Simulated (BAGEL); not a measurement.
**C3H2N (SMILES C#CC=[N]): CASSCF(3,3)/def2-SV(P) (density fitting with svp-jkfit, 4 states averaged, root 2)**

What is the energy difference between two shapes of C3H2N at CASSCF(3,3)/def2-SV(P) (density fitting with svp-jkfit, 4 states averaged, root 2)? 

Program for the calculation: BAGEL 1.2.2.

7 further runs of the same task are left out: 5 that didn't finish, 2 set aside as unsound or not needed.

**1. Starting point**

C3H2N has 6 atoms, charge 0, and is taken as a doublet. SMILES: `C#CC=[N]`. Geometry: relaxed at GFN2-xTB.

Bond lengths: C1–C2 1.200 Å, C2–C3 1.424 Å, C3–N4 1.226 Å, C1–H5 1.050 Å, C3–H6 1.105 Å. Angles: C1–C2–C3 179.0°, C2–C3–N4 128.6°, C2–C1–H5 179.3°, C2–C3–H6 111.3°, N4–C3–H6 120.1°.

**2. Energy and gradient at CASSCF(3,3)/def2-SV(P) (density fitting with svp-jkfit, 4 states averaged, root 2)**

The input, input.json:

```json
{ "bagel" : [

{
  "title" : "molecule",
  "basis" : "def2-sv_p_.json",
  "df_basis" : "svp-jkfit",
  "angstrom" : "true",
  "geometry" : [
    { "atom" : "C", "xyz" : [       1.037570,      -0.555660,      -0.979260 ] },
    { "atom" : "C", "xyz" : [       0.219620,      -0.118800,      -0.217820 ] },
    { "atom" : "C", "xyz" : [      -0.744390,       0.382350,       0.702250 ] },
    { "atom" : "N", "xyz" : [      -1.463420,      -0.243910,       1.472710 ] },
    { "atom" : "H", "xyz" : [       1.746480,      -0.949390,      -1.646080 ] },
    { "atom" : "H", "xyz" : [      -0.795850,       1.485420,       0.668190 ] }
  ]
},

{
  "title" : "hf",
  "charge" : 1
},

{
  "title" : "force",
  "target" : 1,
  "method" : [
    {
      "title" : "casscf",
      "nstate" : 4,
      "nact" : 3,
      "nclosed" : 12,
      "charge" : 0,
      "nspin" : 1,
      "maxiter" : 200,
      "natocc" : "true"
    }
  ]
}

]}
```

The basis set def2-SV(P) is read from a file made from the Basis Set Exchange's data (not shown).

Command:

```sh
BAGEL_NUM_THREADS=1 BAGEL input.json > input.out
```

What it wrote:

```text
* using 1 threads per process

  ===============================================================
  ===============================================================

  *** Geometry ***

  { "atom" : "C", "xyz" : [      1.960723,     -1.050045,     -1.850533 ] },
  { "atom" : "C", "xyz" : [      0.415022,     -0.224499,     -0.411620 ] },
  { "atom" : "C", "xyz" : [     -1.406693,      0.722537,      1.327060 ] },
  { "atom" : "N", "xyz" : [     -2.765463,     -0.460923,      2.783019 ] },
  { "atom" : "H", "xyz" : [      3.300369,     -1.794087,     -3.110640 ] },
  { "atom" : "H", "xyz" : [     -1.503939,      2.807037,      1.262696 ] },

  Number of auxiliary basis functions:      338

  Since a DF basis is specified, we compute 2- and 3-index integrals:
    o Being stored without compression. Storage requirement is 0.010 GB

  Number of basis functions:       60
  Number of electrons      :       27

    * METHOD: MOLECULE                             0.08

  *** RHF ***

  === Nuclear Repulsion ===
    83.7317575099

      * DIIS with orbital gradients will be used.

  === RHF iteration (def2-sv_p_.json) ===
      0       -168.45366939          0.01839975           0.02
      1       -168.54840373          0.00958891           0.02
      2       -168.57074624          0.00400954           0.02
      3       -168.57715554          0.00152230           0.02
      4       -168.57838377          0.00067896           0.02
      5       -168.57880836          0.00022303           0.01
      6       -168.57886250          0.00012242           0.01
      7       -168.57887505          0.00006747           0.02
      8       -168.57888045          0.00003021           0.02
      9       -168.57888139          0.00001650           0.02
     10       -168.57888155          0.00000751           0.02
     11       -168.57888159          0.00000285           0.02
     12       -168.57888160          0.00000096           0.02
     13       -168.57888160          0.00000046           0.02
     14       -168.57888160          0.00000021           0.02
     15       -168.57888160          0.00000012           0.02
     16       -168.57888160          0.00000007           0.02
     17       -168.57888160          0.00000004           0.02
     18       -168.57888160          0.00000002           0.01
     19       -168.57888160          0.00000001           0.01
    * SCF iteration converged.

    * Permanent dipole moment:
           (    0.001891,    -0.617073,     0.040313) a.u.

    * METHOD: HF                                   0.41

  The gradients will be computed analytically.
  ---------------------------
      CASSCF calculation
  ---------------------------

    * nstate   :      4
    * nclosed  :     12
    * nact     :      3
    * nvirt    :     45
  === CASSCF iteration (def2-sv_p_.json) ===

    * Using the second-order algorithm

      0  0      -168.88817470     3.08e-02      0.01
      0  1      -168.76324339     0.00e+00      0.01
      0  2      -168.59862443     0.00e+00      0.01
      0  3      -168.54143756     0.00e+00      0.01

      1  0      -168.95170556     9.83e-03      0.12
      1  1      -168.76799485     0.00e+00      0.12
      1  2      -168.73799731     0.00e+00      0.12
      1  3      -168.71979071     0.00e+00      0.12

      2  0      -168.96976294     2.89e-03      0.10
      2  1      -168.82433828     0.00e+00      0.10
      2  2      -168.77225999     0.00e+00      0.10
      2  3      -168.75773117     0.00e+00      0.10

      3  0      -168.97636117     6.11e-04      0.11
      3  1      -168.82799791     0.00e+00      0.11
      3  2      -168.77534378     0.00e+00      0.11
      3  3      -168.75525269     0.00e+00      0.11

      4  0      -168.97541928     7.55e-05      0.10
      4  1      -168.82843323     0.00e+00      0.10
      4  2      -168.77591884     0.00e+00      0.10
      4  3      -168.75580158     0.00e+00      0.10

      5  0      -168.97535209     1.58e-05      0.11
      5  1      -168.82848520     0.00e+00      0.11
      5  2      -168.77593224     0.00e+00      0.11
      5  3      -168.75580669     0.00e+00      0.11

      6  0      -168.97535022     3.35e-06      0.11
      6  1      -168.82849454     0.00e+00      0.11
      6  2      -168.77592969     0.00e+00      0.11
      6  3      -168.75580184     0.00e+00      0.11

      7  0      -168.97534995     7.10e-07      0.11
      7  1      -168.82849647     0.00e+00      0.11
      7  2      -168.77592900     0.00e+00      0.11
      7  3      -168.75580087     0.00e+00      0.11

      8  0      -168.97534990     1.50e-07      0.09
      8  1      -168.82849687     0.00e+00      0.09
      8  2      -168.77592885     0.00e+00      0.09
      8  3      -168.75580067     0.00e+00      0.09

      9  0      -168.97534989     3.18e-08      0.10
      9  1      -168.82849696     0.00e+00      0.10
      9  2      -168.77592881     0.00e+00      0.10
      9  3      -168.75580063     0.00e+00      0.10

     10  0      -168.97534989     6.71e-09      0.09
     10  1      -168.82849697     0.00e+00      0.09
     10  2      -168.77592881     0.00e+00      0.09
     10  3      -168.75580062     0.00e+00      0.09

    * Second-order optimization converged. *

     guess   0:   closed 1..                  open .1.
     guess   1:   closed .1.                  open 1..
     guess   2:   closed 1..                  open ..1
     guess   3:   closed ...                  open 111

  === FCI iteration ===

      0  0      -168.94706455     4.32e-02      0.00
      0  1      -168.81048114     2.43e-02      0.00
      0  2      -168.76284250     2.25e-02      0.00
      0  3      -168.69808487     3.27e-02      0.00

      1  0 *    -168.97534989     2.55e-16      0.00
      1  1 *    -168.82849697     8.08e-16      0.00
      1  2 *    -168.77592881     1.05e-15      0.00
      1  3 *    -168.75580062     8.88e-16      0.00

     * ci vector, state   0, <S^2> = 0.7500
       2a.     0.9737485780
       .a2     0.2039630628
       aba     0.0788561151
       aab     0.0604677236

     * ci vector, state   1, <S^2> = 0.7500
       a2.     0.8708857543
       2.a     0.4302248052
       .2a    -0.1989068195
       a.2    -0.1300025254

     * ci vector, state   2, <S^2> = 0.7500
       2.a    -0.8720736742
       a2.     0.4510080351
       a.2     0.1869049462

     * ci vector, state   3, <S^2> = 0.7500
       aba     0.8121477624
       aab     0.4144212582
       baa     0.3977265041
       2a.    -0.1016049093
    * Permanent dipole moment: Unrelaxed
           (   -0.787463,    -0.385494,     0.812031) a.u.

  === CASSCF Z-vector iteration ===

         0      0.0004989851     0.0058864906      0.04
         1      0.0002274893     0.0035694709      0.04
         2      0.0001494827     0.0034608100      0.04
         3      0.0001345614     0.0035079571      0.04
         4      0.0001480196     0.0029714258      0.03
         5      0.0001083024     0.0029953477      0.03
         6      0.0001296335     0.0028459847      0.04
         7      0.0000984995     0.0024792873      0.04
         8      0.0000820990     0.0019354868      0.04
         9      0.0000879051     0.0012170661      0.04
        10      0.0000573162     0.0004696812      0.03
        11      0.0000223595     0.0001630719      0.03
        12      0.0000094797     0.0001033038      0.04
        13      0.0000078594     0.0001136430      0.04
        14      0.0000077985     0.0000508227      0.04
        15      0.0000037965     0.0000412210      0.04
        16      0.0000030324     0.0000457724      0.04
        17      0.0000032173     0.0000275765      0.03
        18      0.0000015855     0.0000209898      0.03
        19      0.0000008116     0.0000222915      0.04
        20      0.0000012111     0.0000181317      0.04
        21      0.0000006135     0.0000047084      0.04
        22      0.0000001440     0.0000016801      0.04
        23      0.0000000474     0.0000010611      0.03
        24      0.0000000158     0.0000009893      0.03
        25      0.0000000114     0.0000009913      0.04
        26      0.0000000210     0.0000009381      0.04
        27      0.0000000397     0.0000006257      0.04
        28      0.0000000295     0.0000002369      0.04
        29      0.0000000151     0.0000000746      0.03
        30      0.0000000062     0.0000000348      0.03
        31      0.0000000020     0.0000000229      0.04
        32      0.0000000009     0.0000000190      0.04
        33      0.0000000006     0.0000000172      0.04
        34      0.0000000006     0.0000000134      0.04
        35      0.0000000007     0.0000000099      0.04
        36      0.0000000005     0.0000000040      0.03
    * Permanent dipole moment: Relaxed
           (   -0.816246,    -0.349449,     0.837064) a.u.

  * Nuclear energy gradient

    o Atom   0
        x          0.0148313680
        y         -0.0084440716
        z         -0.0129967174
    o Atom   1
        x         -0.0097383610
        y          0.0167740012
        z          0.0073248833
    o Atom   2
        x         -0.0872029077
        y         -0.1060348525
        z          0.0957593582
    o Atom   3
        x          0.0926384047
        y          0.0930904042
        z         -0.1000721332
    o Atom   4
        x         -0.0100245090
        y          0.0046397338
        z          0.0092869152
    o Atom   5
        x         -0.0005039951
        y         -0.0000252151
        z          0.0006976939
  * Gradient computed with                              1.90

    * METHOD: FORCE                                2.99

  ===============================================================
```

Run time: 3.9 s. Hardware: 1 thread of Arm Neoverse V2, shared host; peak memory 0.14 GiB.

The roots found:

```csv
excited state,energy (eV)
1,3.996
2,5.427
3,5.974
```

(Continued in part 2 of 2.)
